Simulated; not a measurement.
# C4H8O2: geometry at several levels

Aim: geometry at several levels, for C4H8O2, with the cost of each level.

Computed with an electronic-structure code (the levels named in each step, unless a step's input says otherwise).

## (1) Starting point

Bond lengths: C1–C2 1.329 Å, C2–C3 1.460 Å, C3–O4 1.208 Å, C5–O6 1.403 Å, C1–H7 1.079 Å, C1–H8 1.077 Å, C2–H9 1.082 Å, C3–H10 1.107 Å, C5–H11 1.095 Å, C5–H12 1.096 Å, C5–H13 1.090 Å, O6–H14 0.973 Å. Angles (14 of 16 angles, heavy atoms first): C1–C2–C3 121.6°, C2–C3–O4 125.0°, C1–C2–H9 122.2°, C3–C2–H9 116.2°, C2–C1–H7 121.5°, C2–C1–H8 122.1°, C2–C3–H10 114.3°, O4–C3–H10 120.7°, C5–O6–H14 108.5°, O6–C5–H11 111.7°, O6–C5–H12 111.7°, O6–C5–H13 107.0°, H7–C1–H8 116.4°, H11–C5–H12 108.7°.

As a file:

```xyz
14

C     1.2024    2.4735   -0.6643
C     0.5085    1.3675   -0.4155
C     0.1460    0.4363   -1.4797
O    -0.4533   -0.6006   -1.3189
C    -0.3779   -2.1782    2.0030
O    -0.7833   -0.9272    1.5135
H     1.5211    2.7265   -1.6641
H     1.4788    3.1624    0.1155
H     0.1863    1.1010    0.5825
H     0.4717    0.7490   -2.4900
H    -1.1107   -2.9596    1.7738
H     0.5946   -2.4768    1.5944
H    -0.2915   -2.0850    3.0852
H    -0.8465   -0.9800    0.5443
```

## (2) A rough first relaxation, PBE-D4/def2-SVP

This run stands in another session on the same molecule. It ended at:

```xyz
14

C     1.2678    2.2481   -0.5070
C     0.4552    1.1896   -0.3017
C     0.0519    0.3298   -1.4259
O    -0.6816   -0.6503   -1.3263
C    -0.2585   -1.8934    1.8443
O    -1.1506   -0.8806    1.4376
H     1.6482    2.4853   -1.5165
H     1.5836    2.9090    0.3150
H     0.0522    0.9088    0.6888
H     0.4671    0.6251   -2.4342
H    -0.5944   -2.9192    1.5546
H     0.7798   -1.7608    1.4470
H    -0.1899   -1.8722    2.9522
H    -1.1845   -0.9105    0.4518
```

## (3) Relaxation, HF/STO-3G

Input file input.yaml:

```yaml
crystal:
  periodic: [false, false, false]
  atoms:
    - { symbol: C, position_ang: [1.26779104, 2.24808748, -0.50704513] }
    - { symbol: C, position_ang: [0.45518079, 1.18959526, -0.301708] }
    - { symbol: C, position_ang: [0.05185242, 0.32982056, -1.42587034] }
    - { symbol: O, position_ang: [-0.6815728, -0.65027264, -1.32633218] }
    - { symbol: C, position_ang: [-0.25846975, -1.89337156, 1.84434797] }
    - { symbol: O, position_ang: [-1.1506048, -0.88060808, 1.43760836] }
    - { symbol: H, position_ang: [1.64822225, 2.48529185, -1.51646127] }
    - { symbol: H, position_ang: [1.5836472, 2.9089763, 0.31499533] }
    - { symbol: H, position_ang: [0.05222911, 0.90884611, 0.68881002] }
    - { symbol: H, position_ang: [0.46707338, 0.62510952, -2.43424706] }
    - { symbol: H, position_ang: [-0.59443255, -2.91918619, 1.5546433] }
    - { symbol: H, position_ang: [0.779803, -1.76082729, 1.44699079] }
    - { symbol: H, position_ang: [-0.18985243, -1.87219517, 2.95218605] }
    - { symbol: H, position_ang: [-1.18448685, -0.91048617, 0.45180216] }
basis:
  gaussian: { orbitals: STO-3G }
hamiltonian:
  xc: hf
relax:
  f_tol: 0.004
  max_steps: 150
```

Started as:

```console
> dft run input.yaml --threads 4 --pin off --max-ram 10240MiB --backend cpu --events-out ev --progress --plain --runs-dir out
```

Log:

```text
Warning: RAYON_NUM_THREADS=4 ignored (pool sized by the plan → 4); use --threads N
The last accepted step is kept in <dir> (removed where the run ends without a failure and the disk answers)
Engine: dft, aarch64-unknown-linux-gnu
Functional definition: HF
  exchange = exact_x
  correlation = 0
580 factors; integrals over basis functions are off by at most 1.3e-5 eV
mean field evaluation 1: about -8208.6769 eV, gradient 3.7e1 eV
mean field evaluation 2: about -8208.8712 eV, gradient 3.7e1 eV
mean field evaluation 4: about -8213.7302 eV, gradient 3.4e0 eV
mean field evaluation 8: about -8213.8043 eV, gradient 2.2e-1 eV
mean field -8213.80452135 eV, -301.8517486431 hartree, gradient 1.2e-5 eV, S^2 0.000000; 0 other end points of the search recorded, 0 dependent functions left out
[... from here on, the SCF cycles and remarks between the steps are left out, and one step in 2 is shown ...]
relax step   1: F+E_penalty+E_count = -8213.80452135 eV  Δ(F+E_penalty+E_count) = +0.000e0 eV  max|allowed force component| = 2.670e0 eV/Å  Δτ_max = 0.0000 Å  (31 SCF iters, accepted)
relax step   2: F+E_penalty+E_count = -8213.98215735 eV  Δ(F+E_penalty+E_count) = -1.776e-1 eV  max|allowed force component| = 5.089e-1 eV/Å  Δτ_max = 0.1370 Å  (30 SCF iters, accepted)
relax step   4: F+E_penalty+E_count = -8213.99249214 eV  Δ(F+E_penalty+E_count) = -3.682e-3 eV  max|allowed force component| = 1.770e-1 eV/Å  Δτ_max = 0.0535 Å  (29 SCF iters, accepted)
relax step   6: F+E_penalty+E_count = -8213.99656807 eV  Δ(F+E_penalty+E_count) = -1.848e-3 eV  max|allowed force component| = 9.205e-2 eV/Å  Δτ_max = 0.0796 Å  (30 SCF iters, accepted)
relax step   8: F+E_penalty+E_count = -8213.99900488 eV  Δ(F+E_penalty+E_count) = -1.177e-3 eV  max|allowed force component| = 9.904e-2 eV/Å  Δτ_max = 0.0458 Å  (31 SCF iters, accepted)
relax step  10: F+E_penalty+E_count = -8214.00100304 eV  Δ(F+E_penalty+E_count) = -7.232e-4 eV  max|allowed force component| = 9.258e-2 eV/Å  Δτ_max = 0.0524 Å  (30 SCF iters, accepted)
relax step  12: F+E_penalty+E_count = -8214.00177950 eV  Δ(F+E_penalty+E_count) = -1.776e-4 eV  max|allowed force component| = 1.727e-1 eV/Å  Δτ_max = 0.0541 Å  (30 SCF iters, accepted)
relax step  14: F+E_penalty+E_count = -8214.00207099 eV  Δ(F+E_penalty+E_count) = +8.357e-4 eV  max|allowed force component| = 3.190e-1 eV/Å  Δτ_max = 0.0248 Å  (29 SCF iters, rejected (line search))
relax step  16: F+E_penalty+E_count = -8214.00328553 eV  Δ(F+E_penalty+E_count) = -2.175e-5 eV  max|allowed force component| = 8.932e-3 eV/Å  Δτ_max = 0.0022 Å  (30 SCF iters, accepted)
relax step  18: F+E_penalty+E_count = -8214.00119387 eV  Δ(F+E_penalty+E_count) = +2.511e-3 eV  max|allowed force component| = 3.482e-1 eV/Å  Δτ_max = 0.1566 Å  (38 SCF iters, rejected (line search))
relax step  20: F+E_penalty+E_count = -8214.00362926 eV  Δ(F+E_penalty+E_count) = +7.540e-5 eV  max|allowed force component| = 3.073e-2 eV/Å  Δτ_max = 0.0259 Å  (31 SCF iters, rejected (line search))
relax step  22: F+E_penalty+E_count = -8214.00423046 eV  Δ(F+E_penalty+E_count) = -3.495e-4 eV  max|allowed force component| = 1.159e-1 eV/Å  Δτ_max = 0.0986 Å  (29 SCF iters, accepted)
relax step  24: F+E_penalty+E_count = -8214.00491716 eV  Δ(F+E_penalty+E_count) = -3.620e-4 eV  max|allowed force component| = 4.343e-2 eV/Å  Δτ_max = 0.0445 Å  (30 SCF iters, accepted)
relax step  26: F+E_penalty+E_count = -8214.00528113 eV  Δ(F+E_penalty+E_count) = -3.640e-4 eV  max|allowed force component| = 5.290e-2 eV/Å  Δτ_max = 0.0684 Å  (29 SCF iters, accepted)
relax step  28: F+E_penalty+E_count = -8214.00560138 eV  Δ(F+E_penalty+E_count) = -3.203e-4 eV  max|allowed force component| = 6.746e-2 eV/Å  Δτ_max = 0.0472 Å  (30 SCF iters, accepted)
relax step  30: F+E_penalty+E_count = -8214.00585877 eV  Δ(F+E_penalty+E_count) = -2.574e-4 eV  max|allowed force component| = 1.136e-2 eV/Å  Δτ_max = 0.0239 Å  (31 SCF iters, accepted)
relax step  32: F+E_penalty+E_count = -8214.00618251 eV  Δ(F+E_penalty+E_count) = -1.874e-4 eV  max|allowed force component| = 1.834e-2 eV/Å  Δτ_max = 0.0366 Å  (30 SCF iters, accepted)
relax step  34: F+E_penalty+E_count = -8214.00640487 eV  Δ(F+E_penalty+E_count) = -9.644e-5 eV  max|allowed force component| = 4.303e-2 eV/Å  Δτ_max = 0.0011 Å  (32 SCF iters, accepted)
relax step  36: F+E_penalty+E_count = -8214.00650905 eV  Δ(F+E_penalty+E_count) = -9.643e-5 eV  max|allowed force component| = 4.049e-2 eV/Å  Δτ_max = 0.0258 Å  (30 SCF iters, accepted)
relax step  38: F+E_penalty+E_count = -8214.00664792 eV  Δ(F+E_penalty+E_count) = +1.599e-4 eV  max|allowed force component| = 1.376e-1 eV/Å  Δτ_max = 0.0657 Å  (29 SCF iters, rejected (line search))
relax step  40: F+E_penalty+E_count = -8214.00690352 eV  Δ(F+E_penalty+E_count) = +5.327e-5 eV  max|allowed force component| = 1.243e-1 eV/Å  Δτ_max = 0.0703 Å  (29 SCF iters, rejected (line search))
relax step  42: F+E_penalty+E_count = -8214.00715067 eV  Δ(F+E_penalty+E_count) = -6.294e-5 eV  max|allowed force component| = 5.242e-2 eV/Å  Δτ_max = 0.0489 Å  (28 SCF iters, accepted)
relax step  44: F+E_penalty+E_count = -8214.00725932 eV  Δ(F+E_penalty+E_count) = -5.318e-5 eV  max|allowed force component| = 3.997e-2 eV/Å  Δτ_max = 0.0125 Å  (30 SCF iters, accepted)
relax step  46: F+E_penalty+E_count = -8214.00735796 eV  Δ(F+E_penalty+E_count) = +2.114e-7 eV  max|allowed force component| = 2.115e-2 eV/Å  Δτ_max = 0.0004 Å  (32 SCF iters, rejected (line search))
relax step  48: F+E_penalty+E_count = -8214.00740293 eV  Δ(F+E_penalty+E_count) = -3.480e-5 eV  max|allowed force component| = 4.240e-3 eV/Å  Δτ_max = 0.0118 Å  (30 SCF iters, accepted)
relax step  50: F+E_penalty+E_count = -8213.88881238 eV  Δ(F+E_penalty+E_count) = +1.186e-1 eV  max|allowed force component| = 2.740e0 eV/Å  Δτ_max = 0.0362 Å  (28 SCF iters, rejected (line search))
relax step  52: F+E_penalty+E_count = -8214.00747726 eV  Δ(F+E_penalty+E_count) = -7.344e-5 eV  max|allowed force component| = 6.659e-2 eV/Å  Δτ_max = 0.0647 Å  (29 SCF iters, accepted)
relax step  54: F+E_penalty+E_count = -8214.00755598 eV  Δ(F+E_penalty+E_count) = -9.127e-7 eV  max|allowed force component| = 1.567e-2 eV/Å  Δτ_max = 0.0005 Å  (31 SCF iters, accepted)
relax step  56: F+E_penalty+E_count = -8214.00528937 eV  Δ(F+E_penalty+E_count) = +2.320e-3 eV  max|allowed force component| = 3.269e-1 eV/Å  Δτ_max = 0.1277 Å  (38 SCF iters, rejected (line search))
relax step  58: F+E_penalty+E_count = -8214.00762333 eV  Δ(F+E_penalty+E_count) = -1.377e-5 eV  max|allowed force component| = 4.028e-3 eV/Å  Δτ_max = 0.0036 Å  (30 SCF iters, accepted)
relax step  60: F+E_penalty+E_count = -8214.00486445 eV  Δ(F+E_penalty+E_count) = +2.798e-3 eV  max|allowed force component| = 3.890e-1 eV/Å  Δτ_max = 0.1308 Å  (38 SCF iters, rejected (line search))
relax step  62: F+E_penalty+E_count = -8214.00768789 eV  Δ(F+E_penalty+E_count) = -2.514e-5 eV  max|allowed force component| = 5.145e-3 eV/Å  Δτ_max = 0.0136 Å  (30 SCF iters, accepted)
relax step  64: F+E_penalty+E_count = -8214.00707973 eV  Δ(F+E_penalty+E_count) = +6.082e-4 eV  max|allowed force component| = 1.084e-1 eV/Å  Δτ_max = 0.0073 Å  (31 SCF iters, rejected (line search))
relax step  66: F+E_penalty+E_count = -8214.00772420 eV  Δ(F+E_penalty+E_count) = -3.019e-5 eV  max|allowed force component| = 9.557e-3 eV/Å  Δτ_max = 0.0207 Å  (30 SCF iters, accepted)
relax step  68: F+E_penalty+E_count = -8214.00774945 eV  Δ(F+E_penalty+E_count) = -2.525e-5 eV  max|allowed force component| = 8.246e-3 eV/Å  Δτ_max = 0.0151 Å  (30 SCF iters, accepted)
relax step  70: F+E_penalty+E_count = -8214.00777620 eV  Δ(F+E_penalty+E_count) = -2.675e-5 eV  max|allowed force component| = 1.133e-2 eV/Å  Δτ_max = 0.0203 Å  (29 SCF iters, accepted)
relax step  72: F+E_penalty+E_count = -8214.00779206 eV  Δ(F+E_penalty+E_count) = -1.586e-5 eV  max|allowed force component| = 5.409e-3 eV/Å  Δτ_max = 0.0100 Å  (31 SCF iters, accepted)
relax step  74: F+E_penalty+E_count = -8214.00780992 eV  Δ(F+E_penalty+E_count) = -1.304e-5 eV  max|allowed force component| = 1.390e-2 eV/Å  Δτ_max = 0.0152 Å  (30 SCF iters, accepted)
relax step  76: F+E_penalty+E_count = -8214.00784100 eV  Δ(F+E_penalty+E_count) = -1.089e-5 eV  max|allowed force component| = 1.783e-2 eV/Å  Δτ_max = 0.0052 Å  (31 SCF iters, accepted)
relax step  78: F+E_penalty+E_count = -8214.00786577 eV  Δ(F+E_penalty+E_count) = -1.431e-5 eV  max|allowed force component| = 8.978e-3 eV/Å  Δτ_max = 0.0202 Å  (30 SCF iters, accepted)
relax step  80: F+E_penalty+E_count = -8214.00787474 eV  Δ(F+E_penalty+E_count) = -8.965e-6 eV  max|allowed force component| = 8.229e-3 eV/Å  Δτ_max = 0.0154 Å  (30 SCF iters, accepted)
relax step  82: F+E_penalty+E_count = -8214.00788065 eV  Δ(F+E_penalty+E_count) = -5.915e-6 eV  max|allowed force component| = 7.773e-3 eV/Å  Δτ_max = 0.0158 Å  (30 SCF iters, accepted)
relax step  84: F+E_penalty+E_count = -8214.00788366 eV  Δ(F+E_penalty+E_count) = -3.005e-6 eV  max|allowed force component| = 6.484e-3 eV/Å  Δτ_max = 0.0111 Å  (30 SCF iters, accepted)
relax step  86: F+E_penalty+E_count = -8214.00788637 eV  Δ(F+E_penalty+E_count) = -2.714e-6 eV  max|allowed force component| = 3.949e-3 eV/Å  Δτ_max = 0.0059 Å  (31 SCF iters, accepted)
relax step  88: F+E_penalty+E_count = -8214.00788788 eV  Δ(F+E_penalty+E_count) = -8.506e-7 eV  max|allowed force component| = 4.530e-3 eV/Å  Δτ_max = 0.0058 Å  (31 SCF iters, accepted)
relax step  89: F+E_penalty+E_count = -8214.00788841 eV  Δ(F+E_penalty+E_count) = -5.353e-7 eV  max|allowed force component| = 1.468e-3 eV/Å  Δτ_max = 0.0004 Å  (32 SCF iters, accepted)
[... 2 lines left out ...]
mean field -8214.00788841 eV, -301.8592222446 hartree, gradient 1.8e-5 eV, S^2 0.000000; 1 other end points of the search recorded, 0 dependent functions left out
[... 2 lines left out ...]
Total energy: -8214.00788841 eV, -301.8592222446 hartree
Atom 0 at     1.020566     2.786651    -0.966529 Å, force    -0.000539     0.000214    -0.000096 eV/Å
Atom 1 at     0.661807     1.630942    -0.458603 Å, force     0.000143    -0.000045     0.000101 eV/Å
Atom 2 at     0.432949     0.416759    -1.322869 Å, force    -0.000098    -0.000289     0.000082 eV/Å
Atom 3 at     0.098532    -0.680242    -0.898465 Å, force    -0.000005     0.000254    -0.000100 eV/Å
Atom 4 at    -0.663452    -2.455534     2.018182 Å, force     0.000465     0.000620    -0.001396 eV/Å
Atom 5 at    -0.300077    -1.082856     1.860987 Å, force    -0.000439    -0.001468     0.000118 eV/Å
Atom 6 at     1.168567     2.921297    -2.031458 Å, force     0.000739    -0.000206     0.000142 eV/Å
Atom 7 at     1.186404     3.661507    -0.350721 Å, force    -0.000380     0.000089    -0.000102 eV/Å
Atom 8 at     0.513360     1.495510     0.606392 Å, force     0.000380    -0.000138     0.000029 eV/Å
Atom 9 at     0.592400     0.587500    -2.401779 Å, force    -0.000252     0.000089     0.000002 eV/Å
Atom 10 at    -1.588207    -2.709243     1.488146 Å, force     0.000851     0.000209     0.000715 eV/Å
Atom 11 at     0.117946    -3.140077     1.669881 Å, force    -0.000938     0.000710     0.000580 eV/Å
Atom 12 at    -0.824614    -2.645278     3.081416 Å, force     0.000041     0.000007    -0.000214 eV/Å
Atom 13 at    -0.169800    -0.978155     0.885138 Å, force     0.000032    -0.000046     0.000140 eV/Å
Dipole moment:     0.134129     0.317124    -0.457242 e Å
```

Run time: 48 s. Hardware: 4 threads of Arm Neoverse N1, shared host; peak memory 0.091 GiB.

Step by step:

```csv
step,energy from step 1 (eV),largest force component (eV/Å)
1,0.0000,2.6703
2,-0.1776,0.5089
3,-0.1843,0.1986
4,-0.1880,0.1770
5,-0.1902,0.0789
6,-0.1920,0.0921
7,-0.1933,0.1352
8,-0.1945,0.0990
9,-0.1958,0.0866
10,-0.1965,0.0926
11,-0.1971,0.1355
12,-0.1973,0.1727
13,-0.1984,0.1236
14,-0.1976,0.3190
15,-0.1987,0.0105
16,-0.1988,0.0089
17,-0.1992,0.0322
18,-0.1967,0.3482
19,-0.1337,1.2398
20,-0.1991,0.0307
21,-0.1994,0.0076
22,-0.1997,0.1159
23,-0.2000,0.0611
24,-0.2004,0.0434
25,-0.1998,0.2717
26,-0.2008,0.0529
27,-0.1996,0.2319
28,-0.2011,0.0675
29,-0.2011,0.0781
30,-0.2013,0.0114
31,-0.2015,0.0118
32,-0.2017,0.0183
33,-0.2018,0.0791
34,-0.2019,0.0430
35,-0.2019,0.0384
36,-0.2020,0.0405
37,-0.2023,0.0474
38,-0.2021,0.1376
39,-0.2024,0.0425
40,-0.2024,0.1243
41,-0.2026,0.0172
42,-0.2026,0.0524
43,-0.2027,0.0590
44,-0.2027,0.0400
45,-0.2028,0.0232
46,-0.2028,0.0212
47,-0.2028,0.0106
48,-0.2029,0.0042
49,-0.2022,0.2184
50,-0.0843,2.7404
51,-0.2029,0.0052
52,-0.2030,0.0666
53,-0.2030,0.0158
54,-0.2030,0.0157
55,-0.2031,0.0106
56,-0.2008,0.3269
57,-0.2022,0.1165
58,-0.2031,0.0040
59,-0.2031,0.0082
60,-0.2003,0.3890
61,-0.2031,0.0082
62,-0.2032,0.0051
63,-0.2018,0.2802
64,-0.2026,0.1084
65,-0.2032,0.0020
66,-0.2032,0.0096
67,-0.2030,0.1108
68,-0.2032,0.0082
69,-0.2032,0.0556
70,-0.2033,0.0113
71,-0.2032,0.0226
72,-0.2033,0.0054
73,-0.2033,0.0158
74,-0.2033,0.0139
75,-0.2033,0.0235
76,-0.2033,0.0178
77,-0.2033,0.0111
78,-0.2033,0.0090
79,-0.2033,0.0370
80,-0.2034,0.0082
81,-0.2033,0.0328
82,-0.2034,0.0078
83,-0.2033,0.0239
84,-0.2034,0.0065
85,-0.2034,0.0109
86,-0.2034,0.0039
87,-0.2034,0.0056
88,-0.2034,0.0045
89,-0.2034,0.0015
```

Step 1 is the start. Steps 14, 18, 19, 20, 25, 27, 29, 38 and more were tried and not accepted.

Before: Bond lengths: C1–C2 1.350 Å, C2–C3 1.472 Å, C3–O4 1.228 Å, C5–O6 1.410 Å, C1–H7 1.104 Å, C1–H8 1.101 Å, C2–H9 1.106 Å, C3–H10 1.130 Å, C5–H11 1.118 Å, C5–H12 1.120 Å, C5–H13 1.110 Å, O6–H14 0.987 Å. Angles (14 of 16 angles, heavy atoms first): C1–C2–C3 120.5°, C2–C3–O4 124.6°, C1–C2–H9 123.7°, C3–C2–H9 115.9°, C2–C1–H7 121.0°, C2–C1–H8 122.0°, C2–C3–H10 115.4°, O4–C3–H10 120.0°, C5–O6–H14 106.8°, O6–C5–H11 113.2°, O6–C5–H12 113.5°, O6–C5–H13 108.3°, H7–C1–H8 117.0°, H11–C5–H12 107.2°.

After: Bond lengths: C1–C2 1.312 Å, C2–C3 1.508 Å, C3–O4 1.223 Å, C5–O6 1.429 Å, C1–H7 1.084 Å, C1–H8 1.083 Å, C2–H9 1.084 Å, C3–H10 1.104 Å, C5–H11 1.096 Å, C5–H12 1.096 Å, C5–H13 1.092 Å, O6–H14 0.990 Å. Angles (14 of 16 angles, heavy atoms first): C1–C2–C3 121.9°, C2–C3–O4 124.4°, C1–C2–H9 121.9°, C3–C2–H9 116.2°, C2–C1–H7 121.8°, C2–C1–H8 122.2°, C2–C3–H10 114.4°, O4–C3–H10 121.2°, C5–O6–H14 104.1°, O6–C5–H11 112.6°, O6–C5–H12 112.6°, O6–C5–H13 108.2°, H7–C1–H8 116.0°, H11–C5–H12 107.7°.

## (4) Relaxation, HF/6-31G*

Edit input.yaml of step 3 so:

```diff
@@ -18,3 +18,3 @@
 basis:
-  gaussian: { orbitals: STO-3G }
+  gaussian: { orbitals: "6-31G*" }
 hamiltonian:
```

Started as:

```console
> dft run input.yaml --threads 4 --pin off --max-ram 10240MiB --backend cpu --events-out ev --progress --plain --runs-dir out
```

Log, cut to the lines that bear on the results:

```text
Warning: RAYON_NUM_THREADS=4 ignored (pool sized by the plan → 4); use --threads N
[...]
Functional definition: HF
[...]
1202 factors; integrals over basis functions are off by at most 4.1e-4 eV
[...]
mean field -8321.16709273 eV, -305.7972503682 hartree, gradient 2.2e-5 eV, S^2 0.000000; 0 other end points of the search recorded, 0 dependent functions left out
[...]
reference -8321.16709273 eV, -305.7972503682 hartree; 24, 24 occupied and 82, 82 virtual orbitals, 1202 factors
relax step   1: F+E_penalty+E_count = -8321.16709273 eV  Δ(F+E_penalty+E_count) = +0.000e0 eV  max|allowed force component| = 2.386e0 eV/Å  Δτ_max = 0.0000 Å  (39 SCF iters, accepted)
[...]
relax step   6: F+E_penalty+E_count = -8321.45276297 eV  Δ(F+E_penalty+E_count) = -4.234e-4 eV  max|allowed force component| = 1.559e-2 eV/Å  Δτ_max = 0.0209 Å  (37 SCF iters, accepted)
[...]
Atom 4 at    -0.399408    -2.186595     2.022527 Å, force     0.000060     0.000030     0.000174 eV/Å
Atom 5 at    -0.956426    -0.996237     1.549332 Å, force     0.000026    -0.000621    -0.001530 eV/Å
Atom 6 at     1.482827     2.761849    -1.696000 Å, force    -0.000254    -0.000314     0.000988 eV/Å
Atom 7 at     1.532418     3.164450     0.086774 Å, force    -0.000068    -0.000005     0.000057 eV/Å
Atom 8 at     0.308768     1.074148     0.581490 Å, force    -0.000066    -0.000120    -0.000580 eV/Å
Atom 9 at     0.449919     0.773122    -2.515028 Å, force    -0.000284    -0.000543     0.000073 eV/Å
Atom 10 at    -0.993493    -3.053491     1.742712 Å, force     0.000042     0.000081     0.000004 eV/Å
Atom 11 at     0.616113    -2.335441     1.661266 Å, force    -0.000106    -0.000044     0.000068 eV/Å
Atom 12 at    -0.371341    -2.128576     3.102746 Å, force    -0.000022     0.000167    -0.000151 eV/Å
Atom 13 at    -0.966048    -1.010548     0.599053 Å, force    -0.000015     0.000359     0.001475 eV/Å
Dipole moment:     0.520904     0.435791    -0.279694 e Å
```

Run time: 33 s. Hardware: 4 threads of Arm Neoverse N1, shared host; peak memory 0.21 GiB.

Relaxation path:

```
step  energy from step 1 (eV)  largest force component (eV/Å)
   1                   0.0000                          2.3864
   2                  -0.2659                          0.7115
   3                  -0.2808                          0.2096
   4                  -0.2824                          0.1761
   5                  -0.2852                          0.0260
   6                  -0.2857                          0.0156
   7                  -0.2864                          0.1156
   8                  -0.2873                          0.0560
   9                  -0.2870                          0.1336
  10                  -0.2876                          0.0051
  11                  -0.2882                          0.0359
  12                  -0.2854                          0.2483
  13                  -0.2887                          0.0377
  14                  -0.2887                          0.0961
  15                  -0.2890                          0.0477
  16                  -0.2891                          0.0115
  17                  -0.2891                          0.0115
  18                  -0.2892                          0.0073
  19                  -0.2892                          0.0223
  20                  -0.2892                          0.0100
  21                  -0.2893                          0.0036
  22                  -0.2893                          0.0024
  23                  -0.2893                          0.0015
```

Step 1 is the start. Steps 9, 12 were tried and not accepted.

Before: Bond lengths: C1–C2 1.350 Å, C2–C3 1.472 Å, C3–O4 1.228 Å, C5–O6 1.410 Å, C1–H7 1.104 Å, C1–H8 1.101 Å, C2–H9 1.106 Å, C3–H10 1.130 Å, C5–H11 1.118 Å, C5–H12 1.120 Å, C5–H13 1.110 Å, O6–H14 0.987 Å. Angles (14 of 16 angles, heavy atoms first): C1–C2–C3 120.5°, C2–C3–O4 124.6°, C1–C2–H9 123.7°, C3–C2–H9 115.9°, C2–C1–H7 121.0°, C2–C1–H8 122.0°, C2–C3–H10 115.4°, O4–C3–H10 120.0°, C5–O6–H14 106.8°, O6–C5–H11 113.2°, O6–C5–H12 113.5°, O6–C5–H13 108.3°, H7–C1–H8 117.0°, H11–C5–H12 107.2°.

After: Bond lengths: C1–C2 1.322 Å, C2–C3 1.475 Å, C3–O4 1.195 Å, C5–O6 1.397 Å, C1–H7 1.077 Å, C1–H8 1.074 Å, C2–H9 1.075 Å, C3–H10 1.093 Å, C5–H11 1.088 Å, C5–H12 1.088 Å, C5–H13 1.082 Å, O6–H14 0.950 Å. Angles (14 of 16 angles, heavy atoms first): C1–C2–C3 120.4°, C2–C3–O4 124.3°, C1–C2–H9 122.8°, C3–C2–H9 116.8°, C2–C1–H7 121.7°, C2–C1–H8 121.9°, C2–C3–H10 115.6°, O4–C3–H10 120.1°, C5–O6–H14 109.3°, O6–C5–H11 112.0°, O6–C5–H12 112.1°, O6–C5–H13 107.6°, H7–C1–H8 116.4°, H11–C5–H12 108.4°.

[end of part 1 of 2]
